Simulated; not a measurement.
Harmonic frequencies (cm⁻¹) at PBE0-D4/def2-TZVP from the program: 137, 194, 207, 250, 373, 668, 745, 887, 995, 1001, 1043, 1069, 1126, 1151, 1265, 1308, 1328, 1403, 1418, 1470, 1483, 1491, 1770, 3025, 3038, 3059, 3093, 3125, 3149, 3175.

Each molecule was computed in one conformer, which needn't be the lowest.

Which molecule is it?
A. `C/C=C(/C)F`
B. `C/C=C/CF`
C. `FCC1CC1`
D. `FC1CCC1`

B.

Wall-clock times of runs on species here: PBE0-D4/def2-TZVP vibrational analysis (4 runs), 67 s to 2.3 min each. They ran on 4 threads of Intel Xeon 6975P-C (where recorded). Some shared hosts; development build.
